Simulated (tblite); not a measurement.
Species: C₄H₅O₂ (doublet state).
Geometry (GFN2-xTB, Å), atoms numbered from 1 in this order:
```
atom  x, y, z in Å
C1    -2.1722   -0.4339    0.1472
C2    -0.8406   -0.6018   -0.0742
C3     0.1100    0.3976    0.1032
C4     1.5119    0.1518   -0.1501
O5     1.9954   -0.8972   -0.5224
O6     2.2728    1.2465    0.0742
H7    -2.8732   -1.2349   -0.0040
H8    -2.5672    0.5105    0.4819
H9    -0.4676   -1.5611   -0.4100
H10   -0.1660    1.3861    0.4345
H11    3.2020    1.0391   -0.1063
```

All values are computed: GFN2-xTB (tblite) harmonic vibrations without scaling, gas phase. Errors from tens to a few hundred cm⁻¹ against measured bands are possible. One conformer, not necessarily the lowest. Open shells enter through the occupations alone, without spin polarisation, and single modes of such species can be off by tens of per cent.

Harmonic wavenumbers (cm⁻¹): 127.0, 158.4, 165.3, 388.5, 444.1, 517.4, 558.6, 630.6, 650.6, 773.3, 837.5, 909.8, 994.5, 1014.6, 1097.8, 1182.8, 1241.3, 1255.6, 1332.3, 1432.1, 1506.9, 1696.9, 3066.6, 3104.9, 3109.1, 3149.2, 3472.0.

A = 10451, B = 2043, C = 1709 MHz; mass 85.029 u (most abundant isotopes); point group Cs, symmetry number 1; spin multiplicity 2.

Q: What is the zero-point energy?

A: ½Σν̃ = 17409 cm⁻¹ = 208.26 kJ/mol.

Q: Entropy at 350 K, 1 bar (ideal gas, RRHO, classical rotation)?

A: Translation 167.60, rotation 113.21, vibration 65.38, spin (R ln 2) 5.76: S = 352.0 J/(mol K).

Q: And Cp and H(350 K) − H(0)?

A: Cp = 115.11 J/(mol K), of which vibrations give 81.85 (their classical limit is 27 R = 224.5); H(350 K) − H(0) = 24.92 kJ/mol without the zero-point energy, 13.28 from vibrations.

Q: Which modes carry the vibrational entropy at 350 K?

A: 127.0 cm⁻¹: 13.81; 158.4 cm⁻¹: 12.03; 165.3 cm⁻¹: 11.69; 388.5 cm⁻¹: 5.25; 444.1 cm⁻¹: 4.38; 517.4 cm⁻¹: 3.45 J/(mol K); the other 21 give 14.78 together.

Q: How do the functions run with temperature in this model?

A: 
```csv
T (K),S (J/(mol K)),Cp (J/(mol K)),H − H(0) (kJ/mol),G − H(0) (kJ/mol),ln q(vib)
50,223.8,39.8,1.74,-9.45,0.05
100,255.6,52.5,4.07,-21.49,0.39
298.15,334.5,102.3,19.28,-80.46,2.63
373.15,359.5,120.5,27.65,-106.50,3.60
500,398.5,145.8,44.62,-154.61,5.30
750,464.5,179.1,85.60,-262.76,8.62
1000,519.1,200.0,133.17,-385.90,11.75
```

q(vib) and H(0) count from the zero-point level.

Hindered rotation and anharmonicity are outside this model. Other conformers, if any are populated, would add a mixing term that is left out.

Cost: the GFN2-xTB harmonic vibrations run behind this (11 atoms in its input) took 0.19 s of wall time on one thread of Intel Xeon at 2.6 GHz, with a peak memory of 0.18 GiB. The host was shared with other jobs.
